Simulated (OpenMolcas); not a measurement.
**PH (SMILES [PH]): a chain of runs**

Wanted: a series of 9 runs (ROHF/6-31G*, CASSCF(6,5)/6-31G*, CASPT2(6,5)/6-31G*, CASPT2[IPEA 0](6,5)/6-31G*, SC-NEVPT2(6,5)/6-31G*, PC-NEVPT2(6,5)/6-31G*, MC-PDFT[tPBE](6,5)/6-31G*, MRCI(6,5)/6-31G*, and more) of PH. 

The calculation is run with OpenMolcas 26.06.

**1. The structure to begin with**

PH has 2 atoms, charge 0, and is taken as a triplet. SMILES: `[PH]`. The P1–H2 distance was set to 2.500 Å, away from the relaxed value.

**2. A single-point energy at ROHF/6-31G(d) (spherical functions) (run 1)**

The input, input.xyz:

```xyz
2

P      0.000000     0.000000    -1.085820
H      0.000000     0.000000     1.413680
```

The input, step1.input:

```
* HP Hartree-Fock

&GATEWAY
  BASLIB=$CurrDir
  COORD=input.xyz
  BASIS=6-31Gs
  GROUP=NoSym

&SEWARD

&SCF
  UHF
  SPIN=3
  PRORBITALS=1 1

&RASSCF
  FILEORB=$Project.UnaOrb
  SPIN=3
  NACTEL=2 0 0
  INACTIVE=7
  RAS2=2
  OUTORBITALS=Canonical
  ORBLISTING=Nothing
```

The basis set 6-31G* is read from a file made from the Basis Set Exchange's data (not shown).

Run with:

```console
export MOLCAS_MEM=1860
pymolcas step1.input > step1.log
```

Standard output:

```text
--- Start Module: gateway ---
[...]
--- Stop Module: gateway /rc=_RC_ALL_IS_WELL_ ---
[...]
      Basis functions           20
[...]
--- Start Module: scf ---
[...]
       Convergence after  35 Iterations
[...]
::    Total SCF energy                               -341.1617812201
[...]
      Total spin, S                                     1.2494547266
[...]
--- Stop Module: scf /rc=_RC_ALL_IS_WELL_ ---
[...]
--- Start Module: rasscf ---
[...]
      Number of active orbitals                  2
[...]
      Spin quantum number                      1.0
[...]
      Active orbitals                            2
[...]
      Number of CSFs                             1
[...]
      Number of root(s) required                 1
[...]
      Convergence after 10 iterations
[...]
      printout of CI-coefficients larger than  0.05 for root  1
      energy=    -341.127812
      conf/sym  11     Coeff  Weight
             1  uu   1.00000 1.00000
      Natural orbitals and occupation numbers for root  1
      sym 1:   1.000000   1.000000
      ************************************************************************************************************************
      *                                                    Final results                                                     *
[...]
::    RASSCF root number  1 Total energy:   -341.12781229
[...]
      Total electronic charge=   16.000000
      Total            charge=   -0.000000
[...]
      Dipole Moment (debye):
      Origin of the operator (angstrom)=    0.0000    0.0000   -1.0071
                   X= -4.1368E-14               Y=  2.8146E-13               Z= -1.3298E+00           Total=  1.3298E+00
      Quadrupole Moment (debye*angstrom):
[...]
--- Stop Module: rasscf /rc=_RC_ALL_IS_WELL_ ---
[...]
```

Run time: 4.8 s. Hardware: 1 thread of AMD EPYC 7R43 (Zen 3), shared host; peak memory 0.36 GiB.

**3. The energy at CASSCF(6,5)/6-31G(d) (spherical functions) (run 2)**

input.xyz is that of step 2.

The input, step2.inp:

```
* HP CASSCF

&GATEWAY
  BASLIB=$CurrDir
  COORD=input.xyz
  BASIS=6-31Gs
  GROUP=NoSym

&SEWARD

&RASSCF
  FILEORB=$CurrDir/step1.RasOrb
  SPIN=3
  NACTEL=6 0 0
  INACTIVE=5
  RAS2=5
  ORBLISTING=Nothing
```

The basis set 6-31G* is read from a file made from the Basis Set Exchange's data (not shown).

Run with:

```console
export MOLCAS_MEM=1860
pymolcas step2.inp > step2.log
```

Standard output:

```text
--- Start Module: gateway ---
[...]
--- Stop Module: gateway /rc=_RC_ALL_IS_WELL_ ---
--- Start Module: seward ---
[...]
      Basis functions           20
--- Stop Module: seward /rc=_RC_ALL_IS_WELL_ ---
[...]
--- Start Module: rasscf ---
[...]
      Number of active orbitals                  5
[...]
      Spin quantum number                      1.0
[...]
      Active orbitals                            5
[...]
      Number of CSFs                            45
[...]
      Number of root(s) required                 1
[...]
      Convergence after  7 iterations
[...]
      printout of CI-coefficients larger than  0.05 for root  1
      energy=    -341.201891
      conf/sym  11111     Coeff  Weight
             1  22uu0  -0.85696 0.73438
             8  2uduu  -0.24003 0.05761
            14  2uudu   0.13858 0.01920
            15  2uuud   0.19557 0.03825
            30  20uu2   0.38678 0.14960
      Natural orbitals and occupation numbers for root  1
      sym 1:   1.998584   1.585520   1.000000   1.000000   0.415897
      ************************************************************************************************************************
      *                                                    Final results                                                     *
[...]
::    RASSCF root number  1 Total energy:   -341.20189081
[...]
      Total electronic charge=   16.000000
      Total            charge=   -0.000000
[...]
      Dipole Moment (debye):
      Origin of the operator (angstrom)=    0.0000    0.0000   -1.0071
                   X=  5.4936E-15               Y=  9.3645E-14               Z= -2.4266E-01           Total=  2.4266E-01
      Quadrupole Moment (debye*angstrom):
[...]
--- Stop Module: rasscf /rc=_RC_ALL_IS_WELL_ ---
[...]
```

Wall time 3 s (1 thread of AMD EPYC 7R43 (Zen 3), shared host); peak memory 0.37 GiB.

Runs 3 to 4 aren't shown in full; the table further down has their settings and results.

**4. The energy at SC-NEVPT2(6,5)/6-31G(d) (spherical functions) (run 5)**

input.xyz is that of step 3.

The input, step5.inp:

```
&GATEWAY
  BASLIB=$CurrDir
  COORD=input.xyz
  BASIS=6-31Gs
  GROUP=NoSym

&SEWARD

&RASSCF
  FILEORB=$CurrDir/step2.RasOrb
  SPIN=3
  NACTEL=6 0 0
  INACTIVE=5
  RAS2=5
  ORBLISTING=Nothing

&CASPT2
  SC-NEVPT2
  FROZEN=5
```

The basis set 6-31G* is read from a file made from the Basis Set Exchange's data (not shown).

Run with:

```console
export MOLCAS_MEM=1860
pymolcas step5.inp > step5.log
```

Standard output:

```text
--- Start Module: gateway ---
[...]
--- Stop Module: gateway /rc=_RC_ALL_IS_WELL_ ---
[...]
      Basis functions           20
[...]
--- Start Module: rasscf ---
[...]
      Number of active orbitals                  5
[...]
      Spin quantum number                      1.0
[...]
      Active orbitals                            5
[...]
      Number of CSFs                            45
[...]
      Number of root(s) required                 1
[...]
      Convergence after  4 iterations
[...]
      printout of CI-coefficients larger than  0.05 for root  1
      energy=    -341.201891
      conf/sym  11111     Coeff  Weight
             1  22uu0  -0.85696 0.73438
             8  2uduu  -0.24002 0.05761
            14  2uudu   0.13858 0.01920
            15  2uuud   0.19557 0.03825
            30  20uu2   0.38678 0.14960
      Natural orbitals and occupation numbers for root  1
      sym 1:   1.998584   1.585520   1.000000   1.000000   0.415896
      ************************************************************************************************************************
      *                                                    Final results                                                     *
[...]
::    RASSCF root number  1 Total energy:   -341.20189081
[...]
      Total electronic charge=   16.000000
      Total            charge=   -0.000000
[...]
      Dipole Moment (debye):
      Origin of the operator (angstrom)=    0.0000    0.0000   -1.0071
                   X= -2.9605E-15               Y=  9.3372E-14               Z= -2.4266E-01           Total=  2.4266E-01
      Quadrupole Moment (debye*angstrom):
[...]
--- Stop Module: rasscf /rc=_RC_ALL_IS_WELL_ ---
--- Start Module: caspt2 ---
[...]
 ###    WARNING: User changed nr of frozen orbitals.                         ###
 ###############################################################################
[...]
      E2 (Variational):          -0.0573055970
[...]
      E2 (Variational):          -0.0570468651
      Total energy:            -341.2589376738
[...]
      Reference weight:           0.97219
[...]
::    SC-NEVPT2 Root  1     Total energy:   -341.25893767
[...]
--- Stop Module: caspt2 /rc=_RC_ALL_IS_WELL_ ---
[...]
```

Wall time 3.3 s (1 thread of AMD EPYC 7R43 (Zen 3), shared host); peak memory 0.37 GiB.

Runs 6 to 8 aren't shown in full; the table further down has their settings and results.

**5. The energy at MRACPF(6,5)/6-31G(d) (spherical functions) (run 9)**

input.xyz is that of step 4.

The input, step9.inp:

```
* HP MR-ACPF
&gateway
baslib = $CurrDir
coord = input.xyz
basis = 6-31Gs
group = NoSym
&seward
&rasscf
fileorb = $CurrDir/step2.RasOrb
spin = 3
nactel = 6 0 0
inactive = 5
ras2 = 5
orblisting = Nothing
&motra
lumorb
frozen = 5
&guga
electrons = 6
spin = 3
inactive = 0
active = 5
ciall = 1
&mrci
acpf
```

The basis set 6-31G* is read from a file made from the Basis Set Exchange's data (not shown).

Run with:

```console
export MOLCAS_MEM=1860
pymolcas step9.inp > step9.log
```

Standard output:

```text
--- Start Module: gateway ---
[...]
--- Stop Module: gateway /rc=_RC_ALL_IS_WELL_ ---
[...]
      Basis functions           20
[...]
      Number of active orbitals                  5
[...]
      Spin quantum number                      1.0
[...]
      Active orbitals                            5
[...]
      Number of CSFs                            45
[...]
      Number of root(s) required                 1
[...]
      Convergence after  4 iterations
[...]
      printout of CI-coefficients larger than  0.05 for root  1
      energy=    -341.201891
      conf/sym  11111     Coeff  Weight
             1  22uu0  -0.85696 0.73438
             8  2uduu  -0.24002 0.05761
            14  2uudu   0.13858 0.01920
            15  2uuud   0.19557 0.03825
            30  20uu2   0.38678 0.14960
      Natural orbitals and occupation numbers for root  1
      sym 1:   1.998584   1.585520   1.000000   1.000000   0.415896
      ************************************************************************************************************************
      *                                                    Final results                                                     *
[...]
::    RASSCF root number  1 Total energy:   -341.20189081
[...]
      Dipole Moment (debye):
      Origin of the operator (angstrom)=    0.0000    0.0000   -1.0071
                   X= -2.9605E-15               Y=  9.3372E-14               Z= -2.4266E-01           Total=  2.4266E-01
      Quadrupole Moment (debye*angstrom):
[...]
      *** WARNING: Default frozen orbitals is overwritten by user input.
      *** Default values:   5
[...]
--- Start Module: guga ---
[...]
--- Stop Module: guga /rc=_RC_ALL_IS_WELL_ ---
--- Start Module: mrci ---
[...]
       USE THE DEFAULT ACPF G-VALUE GFAC=  0.33333333333333331
[...]
    MR ACPF CALCULATION.
[...]
            REFERENCE CI ENERGY:  -341.20189081
[...]
        ACPF CORRELATION ENERGY:    -0.07472534
                    ACPF ENERGY:  -341.27661614
[...]
      Total electronic charge=   16.000000
      Total            charge=   -0.000000
[...]
  ACPF State   1     Total energy:   -341.27661614
[...]
--- Stop Module: mrci /rc=_RC_ALL_IS_WELL_ ---
[...]
```

Run time: 3.6 s. Hardware: 1 thread of AMD EPYC 7R43 (Zen 3), shared host; peak memory 0.37 GiB.

**6. Overview of the runs**

```csv
run,level,active rule,inactive,energy (Eh),dipole moment (D) of the reference,wall time
1,ROHF/6-31G* (spherical functions),–,–,-341.127812,1.33,4.8 s
2,"CASSCF(6,5)/6-31G* (spherical functions)",full valence,5,-341.201891,0.24,3 s
3,"CASPT2(6,5)/6-31G* (spherical functions)",full valence,5,-341.259466,0.24,3 s
4,"CASPT2[IPEA 0](6,5)/6-31G* (spherical functions)",full valence,5,-341.266288,0.24,3.3 s
5,"SC-NEVPT2(6,5)/6-31G* (spherical functions)",full valence,5,-341.258938,0.24,3.3 s
6,"PC-NEVPT2(6,5)/6-31G* (spherical functions)",full valence,5,-341.259196,0.24,3 s
7,"MC-PDFT[tPBE](6,5)/6-31G* (spherical functions)",full valence,5,-341.590464,0.24,3.3 s
8,"MRCI(6,5)/6-31G* (spherical functions)",full valence,5,-341.274374,0.24,3.3 s
9,"MRACPF(6,5)/6-31G* (spherical functions)",full valence,5,-341.276616,0.24,3.6 s
```

**7. Results**

| quantity | value |
| --- | --- |
| run 9, MRACPF(6,5)/6-31G*: total energy | -341.27662 Eh |
| run 9, MRACPF(6,5)/6-31G*: dipole moment (CASSCF density) | 0.24 D |

What this shows: Below the ROHF energy at the same shape and in the same basis (6-31G*): CASSCF(6,5) -74.1 mEh; CASPT2(6,5) -131.7 mEh; CASPT2[IPEA 0](6,5) -138.5 mEh; SC-NEVPT2(6,5) -131.1 mEh; PC-NEVPT2(6,5) -131.4 mEh; MRCI(6,5) -146.6 mEh. Active-space methods hold only the correlation inside their space unless a perturbation or CI step follows. All runs together took 31 s, the longest 4.8 s.
